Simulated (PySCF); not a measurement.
Isomers of C4H7Cl, mass 90.024 u with the commonest isotopes. Level of theory: PBE0/pcSseg-1 in PySCF (dipole) on a GFN2-xTB geometry, gas phase. One conformer each, none proved a minimum here; rigid rotors.

Question: Order these by rotational constant C, smallest first.
A. `[Cl:1][CH:2]1[CH2:3][CH2:4][CH2:5]1` with Cl1–C2–C3–C4 -132°, C2–C3–C4–C5 13°, C3–C4–C5–C2 -13°, Cl1–C2–C5–C4 132° (cyclobutyl chloride)
B. `[CH3:1][CH2:2]/[CH:3]=[CH:4]\[Cl:5]` with C1–C2–C3–C4 116°
C. `[Cl:1][CH2:2][CH:3]1[CH2:4][CH2:5]1` with Cl1–C2–C3–C4 151°
D. 1-chloro-2-methylpropene (`CC(C)=CCl`)
E. `C/C=C(/C)Cl`

Answer: B (1785 MHz), D (1840 MHz), C (1901 MHz), E (2074 MHz), A (2272 MHz).

Question: Order these by rotational constant A, largest first.
A. `[Cl:1][CH2:2][CH:3]1[CH2:4][CH2:5]1` with Cl1–C2–C3–C4 151°
B. `C/C=C(/C)Cl`
C. `[Cl:1][CH:2]1[CH2:3][CH2:4][CH2:5]1` with Cl1–C2–C3–C4 -132°, C2–C3–C4–C5 13°, C3–C4–C5–C2 -13°, Cl1–C2–C5–C4 132°
D. `CC(C)=CCl` (1-chloro-2-methylpropene)
E. `[CH3:1][CH2:2]/[CH:3]=[CH:4]\[Cl:5]` with C1–C2–C3–C4 116°

Answer: A (11781 MHz), C (9811 MHz), E (8955 MHz), D (8572 MHz), B (4981 MHz).

Question: Order these by dipole moment, smallest first.
A. `[Cl:1][CH:2]1[CH2:3][CH2:4][CH2:5]1` with Cl1–C2–C3–C4 -132°, C2–C3–C4–C5 13°, C3–C4–C5–C2 -13°, Cl1–C2–C5–C4 132° (cyclobutyl chloride)
B. 1-chloro-2-methylpropene, `CC(C)=CCl`
C. `[CH3:1][CH2:2]/[CH:3]=[CH:4]\[Cl:5]` with C1–C2–C3–C4 116°

Answer: C (1.66 D), B (2.07 D), A (2.22 D).

```
     SMILES  point group  Ia (u·Å²)  Ib (u·Å²)  Ic (u·Å²)      κ  μa (D)  μb (D)  μc (D)
   ClC1CCC1           Cs      51.51     194.25     222.45  -0.91    2.15    0.00    0.54
  CC/C=C\Cl           C1      56.44     251.71     283.14  -0.94    1.39    0.90    0.03
  CC(C)=CCl           Cs      58.96     221.98     274.69  -0.87    2.06    0.15    0.00
C/C=C(/C)Cl           Cs     101.46     148.44     243.66  -0.08    0.75    1.51    0.00
   ClCC1CC1           C1      42.90     244.57     265.82  -0.97    2.03    0.94    0.16
```

Time and hardware: 5 timed runs behind this (PBE0/pcSseg-1 NMR shielding; inputs of 12 atoms) needed 8.3 to 21 s of wall time each (median 10 s), on one thread of Arm Neoverse N1 or Arm Neoverse V1 (where recorded). Some hosts were shared with other jobs, which can slow a run.
